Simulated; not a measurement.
The input, for the program:

```yaml
crystal:
  periodic: [false, false, false]
  atoms:
    - {symbol: Ge, position_ang: [0.000000, 0.000000, 0.000000]}
    - {symbol: Be, position_ang: [0.000000, 0.000000, 2.167800]}
basis:
  gaussian: {orbitals: def2-mTZVP}
total_charge: 1
magnetization: {spin_polarized: true, initial_magnetization: 4}
correlation: {method: mp2, electrons: outside_noble_gas}
```

```sh
$ dft run in.yaml --threads 1 --pin off --events-out ev --progress --plain --max-ram 2393MiB
```

(1) One thing in this input was set wrong on purpose, beside settings that are merely unusual. What is the gravest fault, and what does the program do?

Results:

(1) Multiplicity of wrong parity. How the run ends: refused.
```
Error: a molecule whose nuclei and cores have a total charge of 36 cannot have a net charge of 1 together with 4 unpaired electrons
```

Run time: the MP2/def2-mTZVP run behind this (2 atoms in its input) lasted 0.03 s of wall time on one thread of Intel Xeon Platinum 8581C. The host was shared with other jobs. The program was a development build.
